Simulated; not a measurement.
Reaction (substitution at a C–N bond): `NCN` + `O=CO` → `NCOC=O` + NH₃

Gas-phase electronic energies from the program, PBE0-D4/def2-TZVP geometries. CBS: MP2 limit from def2 TZ/QZ plus the TZ coupled-cluster correction, frozen cores. This one scheme is used for every species. Functionals use def2-TZVPP. B3LYP here is the variant with VWN-RPA as its local correlation; programs differ in this. HSE06 is defined as in plane-wave codes. Each species was taken in one conformer, which may not be the lowest.

| level | ΔE (kcal/mol) | difference from CCSD(T)/CBS |
| --- | --- | --- |
| LDA (SPW92) | -2.8 | 0.2 |
| BLYP-D4 | -3.6 | -0.6 |
| r2SCANh-D4 | -3.6 | -0.6 |
| r2SCAN0-D4 | -3.2 | -0.2 |
| HSE06-D4 | -2.4 | 0.6 |
| ωB97M-V | -2.9 | 0.1 |
| B2PLYP | -3.1 | -0.1 |
| PBE-QIDH | -2.4 | 0.6 |
| BLYP | -3.1 | -0.1 |
| PBE0 | -2.1 | 0.9 |
| B3LYP | -2.9 | 0.1 |
| r2SCANh | -3.5 | -0.5 |
| HSE06 | -2.1 | 0.9 |
| LC-ωPBE | -2.4 | 0.6 |
| CCSD(T)/def2-TZVPP | -3.0 | 0.0 |
| MP2/CBS(def2) | -2.9 | 0.1 |
| CCSD(T)/CBS | -3.0 | 0 |

Largest T1 diagnostic among the species: 0.016.

Leaving LDA and LC-ωPBE aside and taking each functional with its dispersion term where it has one, the values, not all of them listed here, spread over 1.5 kcal/mol, from r2SCAN-D4 to HSE06-D4. At CCSD(T), def2-SVP lies +0.9 kcal/mol from the extrapolated value and def2-TZVPP −0.0 kcal/mol.

CCSD(T)/CBS has its own doubt, a few kJ/mol and more with outer-core shells, so smaller differences from it don't rank the levels.

Wall times of runs on species here (4 to 10 atoms): BLYP-D4/def2-TZVPP single point (4 runs), 0.46 to 2.1 s each; r2SCANh-D4/def2-TZVPP single point (4 runs), 1.2 to 4 s each; B97M-V/def2-TZVPP single point (4 runs), 1.2 to 7.5 s each; PBE0-D4/def2-TZVP vibrational analysis (4 runs), 7.5 to 99 s each. They ran on 2 to 4 threads of various AMD EPYC and Arm Neoverse processors. The hosts were shared with other jobs. The program was a development build.
